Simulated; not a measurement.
Molecule: C7H15, charge 0, multiplicity 2. It need not be the lowest isomer of its formula. 
Coordinates optimised at B3LYP-D3(BJ)/def2-TZVP:
```xyz
22

C      1.9342    -1.2563     0.5642
C      1.3540    -0.0094    -0.0069
C      1.7973     1.2990     0.5519
C      0.1452    -0.0491    -0.8805
C     -1.1851     0.3325    -0.1850
C     -1.4937    -0.5956     0.9880
C     -2.3295     0.3408    -1.1968
H      3.0252    -1.1940     0.6384
H      1.6824    -2.1330    -0.0352
H      1.5733    -1.4547     1.5865
H      1.5479     2.1297    -0.1129
H      2.8765     1.3154     0.7305
H      1.3229     1.5181     1.5222
H      0.0285    -1.0484    -1.3130
H      0.2797     0.6438    -1.7219
H     -1.0713     1.3492     0.2071
H     -2.4382    -0.3246     1.4645
H     -0.7124    -0.5563     1.7480
H     -1.5768    -1.6323     0.6492
H     -3.2675     0.6507    -0.7311
H     -2.1233     1.0224    -2.0248
H     -2.4810    -0.6576    -1.6169
```
Charge 0, spin multiplicity 2.


Quantity: enthalpy of formation at 298 K (from the atomisation energy, B3LYP-D3(BJ)/def2-TZVP harmonic zero-point and thermal terms from the program, and the atoms' enthalpies of formation in the G2/97 table; no spin-orbit terms, and no core term in the frozen-core levels), in eV. Cores are frozen in the correlated levels unless marked. UHF or UKS for open shells. No spin-orbit coupling. No relativistic terms. The coupled-cluster limit lacks core correlation, which all-electron functionals hold. CBS(X,Y): correlation extrapolated as X^-3; Hartree-Fock from the larger set. The bracket is a focal-point correction in the basis named.

| level | program | enthalpy of formation at 298 K (eV) | minus last row |
|---|---|---|---|
| SVWN5/def2-TZVPD | unnamed code | -11.94 | -11.88 |
| BLYP-D4/def2-TZVPD | unnamed code + dftd4 | 0.42 | 0.48 |
| PBE0/def2-SVP | unnamed code | -1.37 | -1.31 |
| PBE0-D3(BJ)/def2-TZVPD | unnamed code + dftd3 | -0.87 | -0.81 |
| PBE0/def2-TZVP | unnamed code | -0.41 | -0.35 |
| PBE0/def2-TZVPD | unnamed code | -0.42 | -0.36 |
| r2SCAN0-D4/def2-TZVPD | unnamed code + dftd4 | 0.24 | 0.30 |
| CAM-B3LYP-D4/def2-TZVPD | unnamed code + dftd4 | -0.54 | -0.48 |
| LC-wPBE-D4/def2-TZVPD | unnamed code + dftd4 | -0.60 | -0.54 |
| wB97M-V/def2-TZVPD | unnamed code | -0.18 | -0.12 |
| RPA@PBE/cc-pVTZ | unnamed code | 5.31 | 5.37 |
| MP2/6-31G* | unnamed code | 6.66 | 6.72 |
| CCSD/6-31G* | unnamed code | 7.80 | 7.86 |
| CCSD(T)/cc-pVDZ | unnamed code | 5.71 | 5.77 |
| RI-MP2/CBS(cc-pVTZ,cc-pVQZ)+[CCSD(T)-MP2]/cc-pVTZ | unnamed code | -0.06 | 0.00 |
